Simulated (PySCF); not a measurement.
Isomers of C5H8O and their computed core-level spectra.

Method used: delta-SCF UKS SCAN, pcX-2 on the ionised atom, pcseg-1 elsewhere, spin-free X2C in PySCF. Geometries: GFN2-xTB; isolated species, one conformer each.

Line lists (1s up to Mg, 2p3/2 beyond; areas count atoms within a level, one atom standing for each set equivalent by bonding):
1. C 1s: 290.06 (area 1), 290.63 (area 1), 290.83 (area 1), 291.62 (area 1), 292.23 (area 1) eV; O 1s: 538.78 eV
2. C 1s: 290.42 (area 1), 290.48 (area 1), 290.51 (area 1), 291.96 (area 1), 292.08 (area 1) eV; O 1s: 538.15 eV
3. C 1s: 290.54 (area 1), 290.76 (area 1), 290.82 (area 1), 290.83 (area 1), 293.07 (area 1) eV; O 1s: 537.29 eV

Structures:
A. `C=CC(=O)CC`
B. `C#CCCCO`
C. `C=C=CCOC`

Match each list to its structure.

- 1 = B: another candidate has the same counts of sites, so positions decide. C 1s: 290.06 terminal alkyne carbon, 290.63 alkyne carbon, 290.83 chain CH2 carbon, 291.62 propargylic carbon, 292.23 carbinol carbon (C–OH); O 1s: 538.78 alcohol oxygen.
- 2 = C: another candidate has the same counts of sites, so positions decide. C 1s: 290.42 outer carbon of cumulated double bonds, 290.48 outer carbon of cumulated double bonds, 290.51 central carbon of cumulated double bonds, 291.96 methoxy carbon, 292.08 sp3 carbon bound to oxygen; O 1s: 538.15 ether oxygen.
- 3 = A: another candidate has the same counts of sites, so positions decide. C 1s: 290.54 methyl carbon, 290.76 terminal =CH2 carbon, 290.82 alkene CH carbon, 290.83 sp3 carbon next to a carbonyl, 293.07 ketone carbonyl carbon; O 1s: 537.29 ketone oxygen.

2 of these hole states are spin-contaminated (⟨S²⟩ up to 0.87, against 0.75; counted from 0.85) and less certain.

Time and hardware: 3 timed runs behind this (inputs of 14 atoms) took 50 s to 3.2 min of wall time each, on one thread (processor not recorded).
